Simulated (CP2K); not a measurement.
**SiH3F (SMILES F[SiH3]): revPBE-D3(BJ)/TZV2P-MOLOPT-PBE-GTH (core potential)**

Aim: the energy change on altering one bond length of SiH3F at revPBE-D3(BJ)/TZV2P-MOLOPT-PBE-GTH (core potential), from 2 runs. 

The results are computed with CP2K 2026.2.

1 further run of the same task is left out (it didn't finish).

### 1 The system as given

SiH3F has 5 atoms, charge 0, and is taken as a singlet. As SMILES, `F[SiH3]`. The shape is that of a PBE0-D4/def2-TZVP optimisation.

Bond lengths: F1–Si2 1.600 Å, Si2–H3 1.482 Å, Si2–H4 1.482 Å, Si2–H5 1.482 Å. Angles: F1–Si2–H3 108.3°, F1–Si2–H4 108.3°, F1–Si2–H5 108.3°, H3–Si2–H4 110.6°, H3–Si2–H5 110.6°, H4–Si2–H5 110.6°.

### 2 A single-point energy at revPBE-D3(BJ)/TZV2P-MOLOPT-PBE-GTH (core potential)

Contents of gas.inp:

```
&GLOBAL
   PROJECT_NAME gas
   RUN_TYPE ENERGY
   PRINT_LEVEL MEDIUM
&END GLOBAL

&FORCE_EVAL
   METHOD QS
   &DFT
      BASIS_SET_FILE_NAME BASIS_MOLOPT_UZH
      POTENTIAL_FILE_NAME POTENTIAL_UZH
      &QS
         METHOD GPW
         EPS_DEFAULT 1.0E-10
      &END QS
      &MGRID
         CUTOFF 400
         REL_CUTOFF 50
         NGRIDS 4
      &END MGRID
      &POISSON
         PERIODIC NONE
         POISSON_SOLVER MULTIPOLE
      &END POISSON
      &SCF
         SCF_GUESS ATOMIC
         EPS_SCF 1.0E-06
         MAX_SCF 150
         ADDED_MOS 10
         &DIAGONALIZATION
            ALGORITHM STANDARD
         &END DIAGONALIZATION
         &MIXING
            METHOD DIRECT_P_MIXING
            ALPHA 0.4
         &END MIXING
      &END SCF
      &XC
         &XC_FUNCTIONAL
            &PBE
               PARAMETRIZATION REVPBE
            &END PBE
         &END XC_FUNCTIONAL
         &VDW_POTENTIAL
            POTENTIAL_TYPE PAIR_POTENTIAL
            &PAIR_POTENTIAL
               TYPE DFTD3(BJ)
               PARAMETER_FILE_NAME dftd3.dat
               REFERENCE_FUNCTIONAL revPBE
               R_CUTOFF 15
            &END PAIR_POTENTIAL
         &END VDW_POTENTIAL
      &END XC
      &PRINT
         &MOMENTS
            PERIODIC F
            REFERENCE COM
            MAX_MOMENT 1
         &END MOMENTS
         &MO ON
            ENERGIES T
            OCCUPATION_NUMBERS T
            NDIGITS 6
            &EACH
               QS_SCF 0
            &END EACH
            ADD_LAST NUMERIC
         &END MO
         &HIRSHFELD OFF
         &END HIRSHFELD
      &END PRINT
   &END DFT
   &SUBSYS
      &CELL
         ABC 9.2 9.4 9.3
         PERIODIC NONE
      &END CELL
      &COORD
         UNIT bohr
         F     -2.4086449     0.3076474     1.6213850
         Si     0.0818251    -0.0364717    -0.0580146
         H     -0.6950413    -0.3639613    -2.7281976
         H      1.4524435    -2.3014974     0.8534003
         H      1.6639039     2.2551992     0.2331922
      &END COORD
      &TOPOLOGY
         &CENTER_COORDINATES
         &END CENTER_COORDINATES
      &END TOPOLOGY
      &KIND F
         BASIS_SET TZV2P-MOLOPT-PBE-GTH-q7
         POTENTIAL GTH-PBE-q7
      &END KIND
      &KIND Si
         BASIS_SET TZV2P-MOLOPT-PBE-GTH-q4
         POTENTIAL GTH-PBE-q4
      &END KIND
      &KIND H
         BASIS_SET TZV2P-MOLOPT-PBE-GTH-q1
         POTENTIAL GTH-PBE-q1
      &END KIND
   &END SUBSYS
&END FORCE_EVAL
```

Run with:

```
OMP_NUM_THREADS=1 cp2k.psmp -i gas.inp -o gas.out
```

The program printed:

```text
CP2K| version string:                                       CP2K version 2026.2
[...]
 GLOBAL| Method name                                                        CP2K
[...]
 GLOBAL| Run type                                                         ENERGY
[...]
 DFT| Spin restricted Kohn-Sham (RKS) calculation                            RKS
 DFT| Multiplicity                                                             1
[...]
 DFT| Charge                                                                   0
[...]
 FUNCTIONAL| PBE:
[...]
 QS| Method:                                                                 GPW
[...]
 QS| Density cutoff [a.u.]:                                                200.0
[...]
 QS| Relative density cutoff [a.u.]:                                        25.0
[...]
                             - Atoms:                                          5
[...]
                             - Spherical basis functions:                    100
[...]
 Number of electrons:                                                         14
[...]
     1 P_Mix/Diag. 0.40E+00    1.2     0.71410920       -29.7203328605 -2.97E+01
[...]
    13 DIIS/Diag.  0.17E-06    1.3     0.00000026       -30.0322754165 -8.40E-12
  *** SCF run converged in    13 steps ***
[...]
  Overlap energy of the core charge distribution:               0.00000003620347
  Self energy of the core charge distribution:                -78.83058591383772
  Core Hamiltonian energy:                                     21.91006504036831
  Hartree energy:                                              33.89559232678641
  Exchange-correlation energy:                                 -7.00234279571597
  Dispersion energy:                                           -0.00500411027346
  Total energy:                                               -30.03227541646896
[...]
                     Mulliken Population Analysis
 #  Atom  Element  Kind  Atomic population                           Net charge
       1     F        1          7.366749                             -0.366749
       2     Si       2          3.381764                              0.618236
       3     H        3          1.083547                             -0.083547
       4     H        3          1.083986                             -0.083986
       5     H        3          1.083954                             -0.083954
 # Total charge                             14.000000                 -0.000000
[...]
  Dipole moment [Debye]
    X=  0.9961807E+00 Y= -0.1366171E+00 Z= -0.6729116E+00  Total=      1.2098968
 ENERGY| Total FORCE_EVAL ( QS ) energy [hartree]            -30.032275416468963
[...]
```

Wall time 18 s (1 thread of Arm Neoverse V1, shared host); peak memory 0.74 GiB.

### 3 The distorted shape at the same level

Contents of qs.inp:

```
&GLOBAL
    PROJECT qs
    RUN_TYPE ENERGY
    PRINT_LEVEL MEDIUM
&END GLOBAL

&FORCE_EVAL
    METHOD Quickstep
    &DFT
        BASIS_SET_FILE_NAME BASIS_MOLOPT_UZH
        POTENTIAL_FILE_NAME POTENTIAL_UZH
        &QS
            METHOD GPW
            EPS_DEFAULT 1.0E-10
        &END QS
        &MGRID
            CUTOFF 400
            REL_CUTOFF 50
            NGRIDS 4
        &END MGRID
        # isolated system
        &POISSON
            PERIODIC NONE
            POISSON_SOLVER MULTIPOLE
        &END POISSON
        # self-consistent field
        &SCF
            SCF_GUESS ATOMIC
            EPS_SCF 1.0E-06
            MAX_SCF 40
            &OT
                MINIMIZER CG
                PRECONDITIONER FULL_SINGLE_INVERSE
            &END OT
            &OUTER_SCF
                EPS_SCF 1.0E-06
                MAX_SCF 10
            &END OUTER_SCF
        &END SCF
        # functional
        &XC
            &XC_FUNCTIONAL
                &PBE
                    PARAMETRIZATION REVPBE
                &END PBE
            &END XC_FUNCTIONAL
            &VDW_POTENTIAL
                POTENTIAL_TYPE PAIR_POTENTIAL
                &PAIR_POTENTIAL
                    TYPE DFTD3(BJ)
                    PARAMETER_FILE_NAME dftd3.dat
                    REFERENCE_FUNCTIONAL revPBE
                    R_CUTOFF 15
                &END PAIR_POTENTIAL
            &END VDW_POTENTIAL
        &END XC
        &PRINT
            &MOMENTS
                PERIODIC F
                REFERENCE COM
                MAX_MOMENT 1
            &END MOMENTS
            &MO_CUBES
                NLUMO 3
                NHOMO -1
                WRITE_CUBE F
            &END MO_CUBES
            &HIRSHFELD OFF
            &END HIRSHFELD
        &END PRINT
    &END DFT
    &SUBSYS
        # box in angstrom
        &CELL
            ABC 9.2 9.4 11
            PERIODIC NONE
        &END CELL
        &COORD
            F      3.522450     4.875050     7.498666
            Si     4.840350     4.692950     6.609966
            H      3.935921     4.311686     3.501334
            H      5.565650     3.494350     7.092266
            H      5.677550     5.905650     6.764066
        &END COORD
        &KIND F
            BASIS_SET TZV2P-MOLOPT-PBE-GTH-q7
            POTENTIAL GTH-PBE-q7
        &END KIND
        &KIND Si
            BASIS_SET TZV2P-MOLOPT-PBE-GTH-q4
            POTENTIAL GTH-PBE-q4
        &END KIND
        &KIND H
            BASIS_SET TZV2P-MOLOPT-PBE-GTH-q1
            POTENTIAL GTH-PBE-q1
        &END KIND
    &END SUBSYS
&END FORCE_EVAL
```

Run with:

```
OMP_NUM_THREADS=1 cp2k.psmp qs.inp > qs.out
```

The program printed:

```text
CP2K| version string:                                       CP2K version 2026.2
[...]
 GLOBAL| Method name                                                        CP2K
[...]
 GLOBAL| Run type                                                         ENERGY
[...]
 GENERATE| WARNING:: No connections detected for Hydrogen - Atom Nr:         3 !
 GENERATE|  Preliminary Number of Bonds generated:                             0
 GENERATE|  Achieved consistency in connectivity generation.
[...]
 DFT| Spin restricted Kohn-Sham (RKS) calculation                            RKS
 DFT| Multiplicity                                                             1
[...]
 DFT| Charge                                                                   0
[...]
 FUNCTIONAL| PBE:
[...]
 QS| Method:                                                                 GPW
[...]
 QS| Density cutoff [a.u.]:                                                200.0
[...]
 QS| Relative density cutoff [a.u.]:                                        25.0
[...]
                             - Atoms:                                          5
[...]
                             - Spherical basis functions:                    100
[...]
 Number of electrons:                                                         14
[...]
     1 OT CG       0.80E-01    1.4     0.11556345       -29.4924083252 -2.95E+01
[...]
    22 OT CG       0.43E-01    1.4     0.00000062       -29.8791042424 -1.66E-11
  *** SCF run converged in    22 steps ***
[...]
  Overlap energy of the core charge distribution:               0.00000002619203
  Self energy of the core charge distribution:                -78.83058591383772
  Core Hamiltonian energy:                                     21.65129050808754
  Hartree energy:                                              34.13933820124819
  Exchange-correlation energy:                                 -6.83418933791201
  Dispersion energy:                                           -0.00495772615185
  Total energy:                                               -29.87910424237382
[...]
                     Mulliken Population Analysis
 #  Atom  Element  Kind  Atomic population                           Net charge
       1     F        1          7.314378                             -0.314378
       2     Si       2          3.474161                              0.525839
       3     H        3          1.114834                             -0.114834
       4     H        3          1.048490                             -0.048490
       5     H        3          1.048137                             -0.048137
 # Total charge                             14.000000                  0.000000
[...]
  Dipole moment [Debye]
    X=  0.1615860E+01 Y=  0.1415902E+00 Z=  0.1551940E+01  Total=      2.2448981
[...]
 HOMO - LUMO gap [eV] :    1.415091
 ENERGY| Total FORCE_EVAL ( QS ) energy [hartree]            -29.879104242373824
[...]
```

Run time: 52 s. Hardware: 1 thread of Arm Neoverse V1, shared host; peak memory 0.81 GiB.

### 4 Results

At revPBE-D3(BJ)/TZV2P-MOLOPT-PBE-GTH (core potential):

```
                                                          quantity          value
                                         first shape: total energy   -30.03228 Eh
                                        first shape: dipole moment         1.21 D
                                          first shape: HOMO energy       -8.30 eV
                                          first shape: LUMO energy       -1.00 eV
                                        first shape: HOMO–LUMO gap        7.30 eV
                                    first shape: dispersion energy  -13.14 kJ/mol
                                     distorted shape: total energy   -29.87910 Eh
                                    distorted shape: dipole moment         2.24 D
                                      distorted shape: HOMO energy       -5.88 eV
                                      distorted shape: LUMO energy       -4.47 eV
                                    distorted shape: HOMO–LUMO gap        1.42 eV
                                distorted shape: dispersion energy  -13.02 kJ/mol
energy change with the Si2–H3 bond stretched from 1.482 to 3.260 Å       4.168 eV
```

What this shows: One bond (distorted shape) is far stretched, which a spin-restricted single reference describes badly; a broken-symmetry solution may lie lower. With the Si2–H3 bond stretched from 1.482 to 3.260 Å the energy rises by 4.17 eV (96 kcal/mol). The first shape isn't relaxed at this level, so the change isn't measured from a minimum. A restricted reference can't describe the breaking bond well at this length.
